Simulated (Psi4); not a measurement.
# BH3 (SMILES [H]B([H])[H]), step by step

We compute a geometry optimisation (singlet BH3, B3LYP-D4/def2-SVP), then a single-point energy (doublet [BH3]+, UB3LYP-D4/def2-SVP), then a structure relaxation (doublet [BH3]+, UB3LYP-D4/def2-SVP), then the energy (singlet BH3, B3LYP-D4/def2-SVP) of BH3. 

The calculation is run with Psi4 1.11.

## 1. Starting point

BH3 has 4 atoms, charge 0, and is taken as a singlet. SMILES: `[H]B([H])[H]`. The coordinates come from a GFN2-xTB relaxation. The run starts from this shape.

Bond lengths: B1–H2 1.164 Å, B1–H3 1.165 Å, B1–H4 1.165 Å. Angles: H2–B1–H3 120.0°, H2–B1–H4 120.0°, H3–B1–H4 120.0°.

## 2. A geometry optimisation at B3LYP-D4/def2-SVP (density fitting) (run 1)

calc.inp reads:

```
memory 1600 mb

molecule {
  0 1
  B      0.000060     0.000030    -0.001400
  H      1.163870    -0.030320     0.015280
  H     -0.555340     1.023410    -0.018650
  H     -0.608600    -0.993120     0.004770
  units angstrom
  symmetry c1
}

set globals {
  basis def2-SVP
}

e_tot, wfn = optimize('b3lyp-d4', return_wfn=True)
```

The run is started by

```sh
$ psi4 -n 1 calc.inp calc.out
```

calc.out:

```text
Psi4 1.11 release

gradient() will perform analytic gradient computation.

   => Loading Basis Set <=

    Name: DEF2-SVP
    Role: ORBITAL
    Keyword: BASIS

   => B3LYP-D4(BJ,EEQ)ATM: Empirical Dispersion <=

        a1 =       0.408680
        a2 =       4.538071
       alp =      16.000000
        s6 =       1.000000
        s8 =       2.029294
        s9 =       1.000000
        ga =       3.000000
        gc =       2.000000
        wf =       6.000000

         ---------------------------------------------------------
                                   SCF
                              RKS Reference
                        1 Threads,   1525 MiB Core
         ---------------------------------------------------------

  ==> Geometry <==

    Molecular point group: c1
    Full point group: C1

    Geometry (in Angstrom), charge = 0, multiplicity = 1:

       Center              X                  Y                   Z               Mass
    ------------   -----------------  -----------------  -----------------  -----------------
         B            0.000017954835     0.000008618321    -0.000402188305    11.009305360000
         H            1.163827954835    -0.030341381679     0.016277811695     1.007825032230
         H           -0.555382045165     1.023388618321    -0.017652188305     1.007825032230
         H           -0.608642045165    -0.993141381679     0.005767811695     1.007825032230

  Running in c1 symmetry.

  Rotational constants: A =      8.22544  B =      8.21934  C =      4.11121 [cm^-1]
  Rotational constants: A = 246592.53440  B = 246409.58481  C = 123251.00985 [MHz]
  Nuclear repulsion =    7.603081907704702

  Charge       = 0
  Multiplicity = 1
  Electrons    = 8
  Nalpha       = 4
  Nbeta        = 4

  ==> Algorithm <==

  SCF Algorithm Type is DF.
  DIIS enabled.
  MOM disabled.
  Fractional occupation disabled.
  Guess Type is SAD.
  Energy threshold   = 1.00e-08
  Density threshold  = 1.00e-08
  Integral threshold = 1.00e-12

  ==> Primary Basis <==

  Basis Set: DEF2-SVP
    Blend: DEF2-SVP
    Number of shells: 15
    Number of basis functions: 29
    Number of Cartesian functions: 30
    Spherical Harmonics?: true
    Max angular momentum: 2

  ==> DFT Potential <==

   => LibXC <=

    Version 7.1.2

   => Composite Functional: B3LYP-D4BJEEQATM <=

    B3LYP-d4bjeeqatm Hyb-GGA Exchange-Correlation Functional

    Deriv               =              1
    GGA                 =           TRUE
    Meta                =          FALSE

    Exchange Hybrid     =           TRUE
    MP2 Hybrid          =          FALSE

   => Exchange Functionals <=

    0.0800   Slater exchange
    0.7200         Becke 88

   => Exact (HF) Exchange <=

    0.2000               HF

   => Correlation Functionals <=

    0.1900   Vosko, Wilk & Nusair (VWN5_RPA)
    0.8100   Lee, Yang & Parr

   => LibXC Density Thresholds  <==

    XC_HYB_GGA_XC_B3LYP:  1.00E-15

   => Molecular Quadrature <=

    Radial Scheme          =       TREUTLER
    Pruning Scheme         =           NONE
    Nuclear Scheme         =       TREUTLER

    Blocking Scheme        =         OCTREE
    BS radius alpha        =              1
    Pruning alpha          =              1
    Radial Points          =             75
    Spherical Points       =            302
    Total Points           =          87749
    Total Blocks           =            719
    Max Points             =            256
    Max Functions          =             29
    Weights Tolerance      =       1.00E-15

   => Loading Basis Set <=

    Name: (DEF2-SVP AUX)
    Role: JKFIT
    Keyword: DF_BASIS_SCF

  ==> Integral Setup <==

  DFHelper Memory: AOs need 0.001 GiB; user supplied 1.044 GiB.
  SCF_SUBTYPE=INCORE selected. In-core MEM_DF algorithm will be used.
  Using in-core AOs.

  ==> MemDFJK: Density-Fitted J/K Matrices <==

    J tasked:                   Yes
    K tasked:                   Yes
    wK tasked:                   No
    Memory [MiB]:              1068
    Algorithm:                 Core
    Schwarz Cutoff:           1E-12
    Mask sparsity (%):       0.0000
    Fitting Condition:        1E-10

   => Auxiliary Basis Set <=

  Basis Set: (DEF2-SVP AUX)
    Blend: DEF2-UNIVERSAL-JKFIT
    Number of shells: 43
    Number of basis functions: 129
    Number of Cartesian functions: 149
    Spherical Harmonics?: true
    Max angular momentum: 4

  Cached 100.0% of DFT collocation blocks in 0.074 [GiB].

  Minimum eigenvalue in the overlap matrix is 1.6200908340E-02.
  Reciprocal condition number of the overlap matrix is 3.7906900798E-03.
    Using symmetric orthogonalization.

  ==> Pre-Iterations <==

  SCF Guess: Superposition of Atomic Densities via on-the-fly atomic UHF (no occupation information).

   -------------------------
    Irrep   Nso     Nmo
   -------------------------
     A         29      29
   -------------------------
    Total      29      29
   -------------------------

  ==> Iterations <==

                           Total Energy        Delta E     RMS |[F,P]|

[... 1 line left out ...]
   @DF-RKS iter   1:   -26.54748538339780   -4.56453e-01   7.05504e-03 DIIS/ADIIS
[... 2 lines left out ...]
   @DF-RKS iter   4:   -26.58867383233698   -1.42662e-05   6.33565e-06 DIIS
[... 2 lines left out ...]
   @DF-RKS iter   7:   -26.58867385312202   -6.62581e-12   6.90397e-09 DIIS
[... 30 lines left out ...]
  @DF-RKS Final Energy:   -26.58867385312202
[... 5 lines left out ...]
    Two-Electron Energy =                  19.3372266968625937
[... 2 lines left out ...]
    VV10 Nonlocal Energy =                  0.0000000000000000
[... 16 lines left out ...]
 Dipole Y            :          0.0001989           -0.0000965            0.0001024
[... 119 lines left out ...]
	                                 ==> Convergence Check <==
[... 8 lines left out ...]
	  Convergence Criteria     1.00e-06 *    3.00e-04 *             o    1.20e-03 *             o~
[... 130 lines left out ...]
   @DF-RKS iter   0:   -26.56688697755001   -2.65669e+01   2.10667e-03
[... 2 lines left out ...]
   @DF-RKS iter   3:   -26.59089621153016   -2.36704e-05   6.90143e-06 DIIS
[... 2 lines left out ...]
   @DF-RKS iter   6:   -26.59089624064151   -7.90124e-12   9.52118e-09 DIIS
[... 13 lines left out ...]
  @DF-RKS Final Energy:   -26.59089624064151
[... 5 lines left out ...]
    Two-Electron Energy =                  19.0938065543814055
[... 2 lines left out ...]
    VV10 Nonlocal Energy =                  0.0000000000000000
[... 16 lines left out ...]
 Dipole Y            :          0.0002374           -0.0001691            0.0000683
[... 88 lines left out ...]
	                                 ==> Convergence Check <==
[... 8 lines left out ...]
	  Convergence Criteria     1.00e-06 *    3.00e-04 *             o    1.20e-03 *             o
[... 88 lines left out ...]
   @DF-RKS iter   0:   -26.58289138251597   -2.65829e+01   6.76985e-04
[... 2 lines left out ...]
   @DF-RKS iter   3:   -26.58865585355620   -6.35114e-06   1.10283e-05 DIIS
[... 2 lines left out ...]
   @DF-RKS iter   6:   -26.58865593178633   -1.90390e-11   6.06327e-09 DIIS
[... 13 lines left out ...]
  @DF-RKS Final Energy:   -26.58865593178633
[... 5 lines left out ...]
    Two-Electron Energy =                  19.0700845424917986
[... 2 lines left out ...]
    VV10 Nonlocal Energy =                  0.0000000000000000
[... 16 lines left out ...]
 Dipole Y            :         -0.0040807            0.0030108           -0.0010699
[... 88 lines left out ...]
	                                 ==> Convergence Check <==
[... 8 lines left out ...]
	  Convergence Criteria     1.00e-06 *    3.00e-04 *             o    1.20e-03 *             o
[... 88 lines left out ...]
   @DF-RKS iter   0:   -26.59325664290269   -2.65933e+01   3.60295e-04
[... 2 lines left out ...]
   @DF-RKS iter   3:   -26.59047497936329   -1.70868e-06   6.03060e-06 DIIS
[... 2 lines left out ...]
   @DF-RKS iter   6:   -26.59047500265243   -5.41078e-12   3.04731e-09 DIIS
[... 13 lines left out ...]
  @DF-RKS Final Energy:   -26.59047500265243
[... 5 lines left out ...]
    Two-Electron Energy =                  19.0823381646353702
[... 2 lines left out ...]
    VV10 Nonlocal Energy =                  0.0000000000000000
[... 16 lines left out ...]
 Dipole Y            :         -0.0017901            0.0013194           -0.0004707
[... 88 lines left out ...]
	                                 ==> Convergence Check <==
[... 8 lines left out ...]
	  Convergence Criteria     1.00e-06 *    3.00e-04 *             o    1.20e-03 *             o
[... 88 lines left out ...]
   @DF-RKS iter   0:   -26.59145304158561   -2.65915e+01   2.54062e-04
[... 2 lines left out ...]
   @DF-RKS iter   3:   -26.59090543261916   -5.93391e-07   2.18164e-06 DIIS
[... 2 lines left out ...]
   @DF-RKS iter   6:   -26.59090543532438   -4.47642e-13   1.84209e-09 DIIS
[... 13 lines left out ...]
  @DF-RKS Final Energy:   -26.59090543532438
[... 5 lines left out ...]
    Two-Electron Energy =                  19.0850954427799877
[... 2 lines left out ...]
    VV10 Nonlocal Energy =                  0.0000000000000000
[... 16 lines left out ...]
 Dipole Y            :         -0.0000866            0.0000655           -0.0000211
[... 88 lines left out ...]
	                                 ==> Convergence Check <==
[... 8 lines left out ...]
	  Convergence Criteria     1.00e-06 *    3.00e-04 *             o    1.20e-03 *             o
[... 88 lines left out ...]
   @DF-RKS iter   0:   -26.59095281299162   -2.65910e+01   1.17451e-05
[... 2 lines left out ...]
   @DF-RKS iter   3:   -26.59090652307214   -1.18518e-09   1.10241e-07 DIIS
[... 2 lines left out ...]
  Energy and wave function converged.
[... 1 line left out ...]
  ==> Post-Iterations <==

   Electrons on quadrature grid:
      Ntotal   =    8.0000005535 ; deviation = 5.535e-07

    Orbital Energies [Eh]
    ---------------------

    Doubly Occupied:

       1A     -6.786502     2A     -0.510362     3A     -0.353720
       4A     -0.353717

    Virtual:

       5A     -0.078298     6A      0.142403     7A      0.142406
       8A      0.153406     9A      0.191426    10A      0.253445
      11A      0.253446    12A      0.323470    13A      0.654829
[... 4 lines of this table left out ...]
      26A      2.057245    27A      2.449500    28A      2.597061
      29A      2.597068

    Final Occupation by Irrep:
              A
    DOCC [     4 ]
    NA   [     4 ]
    NB   [     4 ]

  @DF-RKS Final Energy:   -26.59090652307937

   => Energetics <=

    Nuclear Repulsion Energy =              7.3509724768827285
    One-Electron Energy =                 -48.8832128864886712
    Two-Electron Energy =                  19.0855598077411486
    DFT Exchange-Correlation Energy =      -4.1432368820444125
    Empirical Dispersion Energy =          -0.0009890391701649
    VV10 Nonlocal Energy =                  0.0000000000000000
    Total Energy =                        -26.5909065230793686

Computation Completed

Properties will be evaluated at   0.000000,   0.000000,   0.000000 [a0]

Properties computed using the SCF density matrix

 Multipole Moments:

 ------------------------------------------------------------------------------------
     Multipole            Electronic (a.u.)      Nuclear  (a.u.)        Total (a.u.)
 ------------------------------------------------------------------------------------

 L = 1.  Multiply by 2.5417464519 to convert [e a0] to [Debye]
 Dipole X            :         -0.0000160            0.0000135           -0.0000025
 Dipole Y            :         -0.0000102            0.0000094           -0.0000008
 Dipole Z            :         -0.0000902            0.0000665           -0.0000237
 Magnitude           :                                                    0.0000239

 ------------------------------------------------------------------------------------

	total time  =          1 seconds =       0.02 minutes

         ------------------------------------------------------------
                                   SCF GRAD
         ------------------------------------------------------------

  ==> Geometry <==

    Molecular point group: c1
    Full point group: C1

    Geometry (in Angstrom), charge = 0, multiplicity = 1:

       Center              X                  Y                   Z               Mass
    ------------   -----------------  -----------------  -----------------  -----------------
         B           -0.000001206224    -0.000000842681    -0.000005938424    11.009305360000
         H            1.203984968631    -0.031480682759     0.015346131239     1.007825032230
         H           -0.574558794468     1.058444326869    -0.019752160671     1.007825032230
         H           -0.629412997581    -1.026954438806     0.004470899743     1.007825032230

  Nuclear repulsion =    7.350972476882728

   => Molecular Quadrature <=

    Radial Scheme          =       TREUTLER
    Pruning Scheme         =           NONE
    Nuclear Scheme         =       TREUTLER

    Blocking Scheme        =         OCTREE
    BS radius alpha        =              1
    Pruning alpha          =              1
    Radial Points          =             75
    Spherical Points       =            302
    Total Points           =          87802
    Total Blocks           =            723
    Max Points             =            256
    Max Functions          =             29
    Weights Tolerance      =       1.00E-15

  -Total Gradient:
     Atom            X                  Y                   Z
    ------   -----------------  -----------------  -----------------
       1       -0.000000792807    -0.000000583694    -0.000006090334
       2        0.000002633497     0.000000586814     0.000002054190
       3       -0.000001550691     0.000005913231     0.000001941148
       4       -0.000001344109    -0.000003580926     0.000002054604

	total time  =          0 seconds =       0.00 minutes

    			-----------------------------------------

    			 OPTKING 3.0: for geometry optimizations

    			        with contributions from

    			-----------------------------------------

	                            ===> Fragment 1 <==

	 Z (Atomic Numbers)          Masses                          Geom
	       5.000000            11.009305         -0.00000228 -0.00000159 -0.00001122
	       1.000000             1.007825          2.27520185 -0.05948987  0.02899999
	       1.000000             1.007825         -1.08575876  2.00016990 -0.03732617
	       1.000000             1.007825         -1.18941819 -1.94066263  0.00844878

	 - Coordinate -           - BOHR/RAD -       - ANG/DEG -
	 R(1,2)           =         2.276167           1.204495
	 R(1,3)           =         2.276169           1.204497
	 R(1,4)           =         2.276169           1.204497
[... 5 lines of this table left out ...]
	 O(4,1,2,3)       =         0.000069           0.003929

	        --- Internal Coordinate Step in ANG or DEG, aJ/ANG or AJ/DEG ---
	-------------------------------------------------------------------------------
	           Coordinate      Previous         Force          Change          New
	           ----------      --------        ------          ------        ------
	               R(1,2)       1.20450       -0.00002       -0.00001       1.20449
	               R(1,3)       1.20450       -0.00004       -0.00001       1.20449
	               R(1,4)       1.20450       -0.00003       -0.00001       1.20449
[... 5 lines of this table left out ...]
	           O(4,1,2,3)       0.00393       -0.00000       -0.00396      -0.00003
	-------------------------------------------------------------------------------

	                                 ==> Convergence Check <==

	Measures of convergence in internal coordinates in au.

	Criteria marked as inactive (o), active & met (*), and active & unmet ( ).

	----------------------------------------------------------------------------------------------
	   Step    Total Energy     Delta E     Max Force     RMS Force      Max Disp      RMS Disp
	----------------------------------------------------------------------------------------------
	  Convergence Criteria     1.00e-06 *    3.00e-04 *             o    1.20e-03 *             o
	----------------------------------------------------------------------------------------------
	     6     -26.59090652   -1.09e-06      5.27e-06 *    2.72e-06 o    6.91e-05 *    4.14e-05 o  ~
	----------------------------------------------------------------------------------------------

Next Geometry in Ang
	Fragment 1 (Ang)

	    B   0.0000011467  -0.0000000133   0.0000148876
	    H   1.2039812951  -0.0314804741   0.0153391476
	    H  -0.5745581070   1.0584313560  -0.0197589328
	    H  -0.6294123644  -1.0269425060   0.0044638295

    Final optimized geometry and variables:
    Molecular point group: c1
    Full point group: C1

    Geometry (in Angstrom), charge = 0, multiplicity = 1:

    B           -0.000001206224    -0.000000842681    -0.000005938424
    H            1.203984968631    -0.031480682759     0.015346131239
    H           -0.574558794468     1.058444326869    -0.019752160671
    H           -0.629412997581    -1.026954438806     0.004470899743

    Psi4 run time: 0:00:07.37

[set-up sections that repeat, and orbital energies of the middle runs, are left out above]
```

The script printed:

```text
Optimizer: Optimization complete!
```

It took 8.4 s on 1 thread of Intel Xeon 6975P-C (Granite Rapids), shared host; peak memory 0.31 GiB.

The path in brief:

| step | energy from the first frame kept (eV) | largest force (eV/Å) |
| --- | --- | --- |
| 0 | 0.0000 | 1.0530 |
| 1 | -0.0605 | 0.0698 |
| 2 | 0.0005 | 1.1849 |
| 3 | -0.0490 | 0.5169 |
| 4 | -0.0607 | 0.0221 |
| 5 | -0.0608 | 0.0003 |

After the run. Bond lengths: B1–H2 1.204 Å, B1–H3 1.204 Å, B1–H4 1.204 Å. Angles: H2–B1–H3 120.0°, H2–B1–H4 120.0°, H3–B1–H4 120.0°.

## 3. The doublet cation: a single-point energy at UB3LYP-D4/def2-SVP (density fitting) (run 2)

calc.dat reads:

```
memory 1600 MB

molecule {
  1 2
  B      0.00007748     0.00003968    -0.00189729
  H      2.27528128    -0.05944889     0.02711379
  H     -1.08567978     2.00021085    -0.03921182
  H     -1.18933882    -1.94062212     0.00656302
  units bohr
  symmetry c1
}

set reference uks

e_tot, wfn = energy("b3lyp-d4/def2-SVP", return_wfn=True)
print_variables()
```

The run is started by

```sh
$ psi4 calc.dat calc.out -n 1
```

calc.out, cut to the lines that bear on the results:

```text
[...]
  Running in c1 symmetry.
[...]
  Nuclear repulsion =    7.350971815919161
[...]
  Multiplicity = 2
[...]
  Nalpha       = 4
  Nbeta        = 3
[...]
    Number of basis functions: 29
[...]
   @DF-UKS iter   1:   -26.10185220156607   -2.32316e-02   3.11460e-03 DIIS/ADIIS
[...]
   @DF-UKS iter  12:   -26.11028435729235   -5.90288e-08   4.19960e-07 DIIS
[...]
   @S^2 Observed:                7.552768952E-01
[...]
    Orbital Energies [Eh]
    ---------------------
    Alpha Occupied:
       1A     -7.177693     2A     -0.895090     3A     -0.756367
       4A     -0.699782
    Alpha Virtual:
       5A     -0.399112     6A     -0.159001     7A     -0.138372
       8A     -0.126706     9A     -0.063981    10A     -0.031126
      11A     -0.017935    12A      0.040938    13A      0.304153
      14A      0.345879    15A      0.363478    16A      0.541008
      17A      0.583641    18A      0.917107    19A      0.922416
      20A      0.966218    21A      1.068427    22A      1.276853
      23A      1.472369    24A      1.513325    25A      1.685817
[...]
  @DF-UKS Final Energy:   -26.11028435729235
   => Energetics <=
    Nuclear Repulsion Energy =              7.3509718159191610
    One-Electron Energy =                 -45.9116426433825069
    Two-Electron Energy =                  16.3261454606103982
    DFT Exchange-Correlation Energy =      -3.8752360400361510
    Empirical Dispersion Energy =          -0.0005229504032501
    VV10 Nonlocal Energy =                  0.0000000000000000
    Total Energy =                        -26.1102843572923504
[...]
 Multipole Moments:
 ------------------------------------------------------------------------------------
     Multipole            Electronic (a.u.)      Nuclear  (a.u.)        Total (a.u.)
 ------------------------------------------------------------------------------------
 L = 1.  Multiply by 2.5417464519 to convert [e a0] to [Debye]
 Dipole X            :          0.2955979            0.0000129            0.2956107
 Dipole Y            :         -0.0077993            0.0000088           -0.0077905
 Dipole Z            :          0.0036920            0.0000667            0.0037587
 Magnitude           :                                                    0.2957373
[...]
```

Run time: 4.2 s. Hardware: 1 thread of Intel Xeon 6975P-C (Granite Rapids), shared host; peak memory 0.27 GiB.

(Part 1 of 2 ends here.)
